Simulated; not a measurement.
# C2H2 (acetylene) at 6 levels

Aim: a comparison of 6 runs (B2PLYP/STO-3G, B3LYP/STO-3G, CAM-B3LYP/STO-3G, PBE/STO-3G, revPBE/STO-3G, wB97X/STO-3G) of C2H2 (acetylene). 

The calculation is run with an electronic-structure code.

40 further runs of the same task are left out: 7 that didn't finish, 33 set aside as unsound or not needed.

## Step 1: The structure to begin with

C2H2: 4 atoms, total charge 0, spin state singlet. SMILES: `C#C`. The C2–C1 distance was set to 2.394 Å, away from the relaxed value. At this shape a bond of the SMILES string is far longer than usual.

Bond lengths: C1–H3 1.065 Å, C2–H4 1.065 Å. A long bond or contact: C1–C2 2.394 Å.

## Step 2: The energy at B2PLYP/STO-3G (run 1)

File molecule.yaml:

```yaml
crystal:
  periodic: [false, false, false]
  atoms:
    - {symbol: C, position_ang: [0.466491, -1.626268, 0.601188]}
    - {symbol: C, position_ang: [-0.155500, 0.542100, -0.200400]}
    - {symbol: H, position_ang: [0.743191, -2.590668, 0.957688]}
    - {symbol: H, position_ang: [-0.432200, 1.506500, -0.556900]}
basis:
  gaussian:
    orbitals: STO-3G
magnetization:
  spin_polarized: false
  initial_magnetization: 0
hamiltonian:
  xc: {name: B2PLYP}
correlation:
  frozen_orbitals: {C: 1, H: 0}
accuracy: high
```

On the command line:

```bash
$ dft run molecule.yaml --threads 1 --pin off --max-ram 2610MiB --events-out events.jsonl --progress --plain --runs-dir runs
```

Log:

```text
Warning: RAYON_NUM_THREADS=1 ignored (pool sized by the plan → 1); use --threads N
Functional definition: B2PLYP
  name "B2PLYP"
  parameter a = 0.53
  parameter c = 0.27
  exchange = (1 - a)*b88_x + a*exact_x
  correlation = (1 - c)*lyp_c + c*(mp2_os + mp2_ss)
185 factors; integrals over basis functions are off by at most 1.6e-8 eV
mean field evaluation 1: about -2058.4717 eV, gradient 3.0e0 eV
mean field evaluation 2: about -2058.5056 eV, gradient 3.0e0 eV
mean field evaluation 4: about -2058.5262 eV, gradient 3.0e-2 eV
mean field evaluation 8: about -2058.5262 eV, gradient 8.5e-4 eV
mean field evaluation 16: about -2058.5262 eV, gradient 1.5e-7 eV
mean field evaluation 32: about -2058.5262 eV, gradient 1.3e-5 eV
mean field evaluation 64: about -2058.5262 eV, gradient 4.8e-6 eV
mean field -2058.52622959 eV, -75.6494436182 hartree, gradient 2.0e-10 eV, S^2 0.000000; 4 other end points of the search recorded, 0 dependent functions left out; unrestricted orbitals would lower it
2 core orbitals not correlated: weight in the atoms' cores, before any rotation towards them, 1.000 or more for the frozen orbitals, at most 0.000 for the correlated occupied ones
reference -2058.52624483 eV, -75.6494441783 hartree; 5, 5 occupied and 5, 5 virtual orbitals, 185 factors
second order -7.46203194 eV of doubles, -0.00000000 eV of singles
Total energy: -2060.54099346 eV, -75.7234848246 hartree
```

Wall time 7.5 s (1 thread of Arm Neoverse V1, shared host).

## Step 3: The energy at B3LYP/STO-3G (run 2)

File job.yaml:

```yaml
crystal:
  periodic: [false, false, false]
  atoms:
    - {symbol: C, position_ang: [0.466491, -1.626268, 0.601188]}
    - {symbol: C, position_ang: [-0.155500, 0.542100, -0.200400]}
    - {symbol: H, position_ang: [0.743191, -2.590668, 0.957688]}
    - {symbol: H, position_ang: [-0.432200, 1.506500, -0.556900]}
basis:
  gaussian:
    orbitals: STO-3G
total_charge: 0
hamiltonian:
  xc: {name: B3LYP}
accuracy: high
```

On the command line:

```bash
$ dft run job.yaml --threads 1 --pin off --max-ram 2610MiB --events-out events.jsonl --progress --plain --runs-dir runs
```

Log:

```text
Warning: RAYON_NUM_THREADS=1 ignored (pool sized by the plan → 1); use --threads N
Functional definition: B3LYP
  name "B3LYP"
  parameter a0 = 0.2
  parameter ax = 0.72
  parameter ac = 0.81
  exchange = (1 - a0 - ax)*slater_x + ax*b88_x + a0*exact_x
  correlation = (1 - ac)*vwn_rpa_c + ac*lyp_c
185 factors; integrals over basis functions are off by at most 1.6e-8 eV
mean field evaluation 1: about -2063.6684 eV, gradient 4.8e0 eV
mean field evaluation 2: about -2063.7650 eV, gradient 1.3e0 eV
mean field evaluation 4: about -2063.7715 eV, gradient 1.1e-2 eV
mean field evaluation 8: about -2063.7759 eV, gradient 5.3e-5 eV
mean field evaluation 16: about -2063.7759 eV, gradient 1.0e-8 eV
mean field evaluation 32: about -2063.7763 eV, gradient 8.7e-2 eV
mean field evaluation 64: about -2063.7759 eV, gradient 2.2e-8 eV
mean field -2063.77588366 eV, -75.8423648469 hartree, gradient 2.2e-8 eV, S^2 0.000000; 5 other end points of the search recorded, 0 dependent functions left out
reference -2063.77590734 eV, -75.8423657171 hartree; 7, 7 occupied and 5, 5 virtual orbitals, 185 factors
Total energy: -2063.77590734 eV, -75.8423657171 hartree
```

Run time: 7.8 s. Hardware: 1 thread of Arm Neoverse V1, shared host.

Runs 3 to 5 aren't shown in full; the table further down has their settings and results.

## Step 4: A single-point energy at wB97X/STO-3G (run 6)

File input.yaml:

```yaml
crystal:
  periodic: [false, false, false]
  atoms:
    - {symbol: C, position_ang: [0.466491, -1.626268, 0.601188]}
    - {symbol: C, position_ang: [-0.155500, 0.542100, -0.200400]}
    - {symbol: H, position_ang: [0.743191, -2.590668, 0.957688]}
    - {symbol: H, position_ang: [-0.432200, 1.506500, -0.556900]}
basis:
  gaussian: {orbitals: STO-3G}
hamiltonian: {xc: {name: wB97X}}
accuracy: high
```

On the command line:

```bash
$ dft run input.yaml --threads 1 --pin off --max-ram 2610MiB --events-out events.jsonl --progress --plain --runs-dir runs
```

Log:

```text
Warning: RAYON_NUM_THREADS=1 ignored (pool sized by the plan → 1); use --threads N
Functional definition: wB97X
  name "wB97X"
  parameter omega = 0.3/bohr
  parameter cx = 0.157706
  parameter cx1 = 0.726479
  parameter cx2 = 1.04760
  parameter cx3 = -5.70635
  parameter cx4 = 13.2794
  parameter css1 = -4.33879
  parameter css2 = 18.2308
  parameter css3 = -31.7430
  parameter css4 = 17.2901
  parameter cos1 = 2.37031
  parameter cos2 = -11.3995
  parameter cos3 = 6.58405
  parameter cos4 = -3.78132
  exchange = spin_sum(e_x_unif_sr(omega)*poly(b97_u_x, 1 - cx, cx1, cx2, cx3, cx4)) + cx*exact_x_sr(omega)
      + exact_x_lr(omega)
  correlation = spin_sum(e_c_pw_same_spin*poly(b97_u_same, 1, css1, css2, css3, css4))
      + integral(e_c_pw_opposite_spin*poly(b97_u_opposite, 1, cos1, cos2, cos3, cos4))
185 factors; integrals over basis functions are off by at most 1.6e-8 eV
113 factors; integrals over basis functions are off by at most 8.5e-10 eV
mean field evaluation 1: about -2062.4146 eV, gradient 4.0e0 eV
mean field evaluation 2: about -2062.4679 eV, gradient 5.3e-1 eV
mean field evaluation 4: about -2062.4732 eV, gradient 1.0e-1 eV
mean field evaluation 8: about -2062.4733 eV, gradient 6.6e-4 eV
mean field evaluation 16: about -2062.4733 eV, gradient 2.1e-8 eV
mean field evaluation 32: about -2062.4732 eV, gradient 2.0e-3 eV
mean field -2062.47325660 eV, -75.7944941854 hartree, gradient 6.2e-8 eV, S^2 0.000000; 4 other end points of the search recorded, 0 dependent functions left out
reference -2062.47325514 eV, -75.7944941317 hartree; 7, 7 occupied and 5, 5 virtual orbitals, 185 factors
Total energy: -2062.47325514 eV, -75.7944941317 hartree
```

It took 25 s on 1 thread of Arm Neoverse V1, shared host; peak memory 0.17 GiB.

## Step 5: All runs side by side

```csv
run,level,frozen core orbitals,energy (Eh),wall time
1,B2PLYP/STO-3G,2,-75.723485,7.5 s
2,B3LYP/STO-3G,–,-75.842366,7.8 s
3,CAM-B3LYP/STO-3G,–,-75.761915,3.6 s
4,PBE/STO-3G,–,-75.737193,4.8 s
5,revPBE/STO-3G,–,-75.841934,5.1 s
6,wB97X/STO-3G,–,-75.794494,25 s
```

## Step 6: Summary of results

| quantity | value |
| --- | --- |
| run 6: total energy | -75.79449 Eh |

In words: Totals of different functionals can't be ranked against each other. In run 1 the log says that unrestricted orbitals would lower the reference, so the values rest on an unstable closed-shell determinant (other closed-shell runs at this shape may share the fault). In runs 1, 2, 3, 4, 5, 6 the basis is minimal, so the values are rough. All runs together took 54 s, the longest 25 s.
